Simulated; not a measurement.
**AlN (singlet): the correlation ladder at distance Al1–N2 = 3.703 Å, 6-31G**

One table from this session's results is given with a row withheld; the runs are named, their logs left out.

The runs use an electronic-structure code, Gaussian basis; 6-31G, core rule «outside noble gas», up to 6 orbitals frozen.

Plan: UHF; CCSD(T) on RHF; CCSD(T) on UHF; BCCD(T) on RHF; CISD; CCSDT(Q) on RHF; CCSDT(Q) on UHF; CISDTQ; CCSDTQ on RHF; CASSCF and MRCISD+Q, 2 electrons in 2 orbitals; CASSCF and NEVPT2, 2 electrons in 2 orbitals; CASSCF and MRCISD+Q, 8 electrons in 8 orbitals; CASSCF and MRCISD+Q(relaxed), 8 electrons in 8 orbitals; CASSCF and NEVPT2, 8 electrons in 8 orbitals; Full CI.

22 further runs of the same task are left out: 3 for a known fault of the program, 15 that didn't finish, 4 set aside as unsound or not needed.

**The geometry**

The geometry derives from a PBE0/def2-TZVP stationary point (not a proven minimum). One bond is set to the value named and the two fragments are kept rigid.

2 atoms, charge 0, spin multiplicity 1.

Atoms are counted from 1 here; the program's logs count them from 0.

No contacts short enough for the rule that draws bonds.

Coordinates:

```xyz
2
AlN
Al    0.0000    0.0000    0.0000
N     0.0000    0.0000    3.7030
```

The first run:

The input, in.yaml:

```yaml
crystal:
  periodic: [false, false, false]
  atoms:
    - {symbol: Al, position_ang: [0.000000, 0.000000, 0.000000]}
    - {symbol: N, position_ang: [0.000000, 0.000000, 3.703000]}
basis:
  gaussian: {orbitals: 6-31G}
magnetization: {spin_polarized: true, initial_magnetization: 0}
hamiltonian: {xc: hf}
output: {orbitals: {seedname: orbitals}}
```

Launch:

```sh
$ dft run in.yaml --threads 1 --pin off --events-out ev --progress --plain --max-ram 2393MiB
```

Steps of the session up to this table: UHF; CCSD(T) on RHF; CCSD(T) on UHF; BCCD(T) on RHF; CISD; CCSDT(Q) on RHF; CCSDT(Q) on UHF; CISDTQ; CCSDTQ on RHF; CASSCF and MRCISD+Q, 2 electrons in 2 orbitals; CASSCF and NEVPT2, 2 electrons in 2 orbitals; CASSCF and MRCISD+Q, 8 electrons in 8 orbitals; CASSCF and MRCISD+Q(relaxed), 8 electrons in 8 orbitals; CASSCF and NEVPT2, 8 electrons in 8 orbitals; Full CI.

One table of the session follows, with a row left open; its other results are not shown here.

It belongs to the step «Misses and costs». 

| method | from FCI (kJ/mol) |
| --- | --- |
| RHF | +483.8 |
| RMP2 | +167.9 |
| CISD | +106.8 |
| RCCSD | +46.6 |
| RCCSD(T) | +9.0 |
| BCCD(T) | +15.8 |
| RCCSDT | +9.2 |
| CISDTQ | ? |
| RCCSDT(Q) | -2.6 |
| RCCSDTQ | +1.1 |
| FCI | 0 |

Estimate the missing values for CISDTQ.

**Answer.** from FCI (kJ/mol): +18.9. In the column «from FCI (kJ/mol)» it lies between BCCD(T) (+15.8) and RCCSD (+46.6).

Not comparable, so not listed: CASSCF and MRCISD+Q, 2 electrons in 2 orbitals (they don't share determinant, frozen orbitals or solution with the rows shown, or repeat one).

Caveats from the session: The report flags that the cluster equations may have other roots. Left out of the table: CASSCF pair, NEVPT2 pair, CASSCF valence, NEVPT2 valence, MRCISD valence, MRCISD+Q valence (the active space lost an orbital or holds another state than full CI finds). Left out of the table: UHF, UMP2, UCCSD, UCCSD(T), UCCSDT, UCCSDT(Q), MRCISD+Q(relaxed) valence (another determinant or state than the rows shown). The program flags RCCSD(T), BCCD(T), RCCSDT(Q), RCCSDTQ as in doubt, so those rows may rest on another solution; read them beside their warnings. RCCSDT(Q) falls below full CI, which methods that aren't variational can do. Warnings in the runs' records: large orbital response, passed over end.

Timing: 15 timed runs behind this (inputs of 2 atoms) took 0.24 to 42 s of wall time each (median 3 s), on one thread of AMD EPYC 7B13. Of these: BCCD(T)/6-31G, 1.8 s; CCSD(T)/6-31G (2 runs), 1.8 to 8 s each; CCSDT(Q)/6-31G (2 runs), 3.2 to 24 s each; CCSDTQ/6-31G, 42 s. Each time covers all that its run computed. The hosts were shared with other jobs. The program was a development build.
